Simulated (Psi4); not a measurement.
Pair of molecules, SMILES C=C with SMILES C#C (the first has 6 atoms); geometry from B3LYP-D3(BJ)/def2-TZVP, rigid monomers moved along the line of their centres of mass till C2···H9 is 3.19 Å.
(charge 0, multiplicity 1):
```xyz
10

C     -0.717    -0.188    -0.118
C      0.604    -0.087    -0.162
H     -1.357     0.685    -0.164
H     -1.213    -1.148    -0.036
H      1.243    -0.960    -0.117
H      1.099     0.873    -0.245
C      0.078     0.189     4.031
C      0.120     0.288     5.224
H      0.040     0.102     2.970
H      0.158     0.376     6.282
```

Method: SAPT0/jun-cc-pV(D+d)Z run with Psi4.

Question: Give the four SAPT terms and the total, and say what mostly holds the pair together.

Answer: electrostatics -1.22, exchange 0.75, induction -0.21, dispersion -0.58, total -1.26 kcal/mol; the largest attraction is electrostatics.
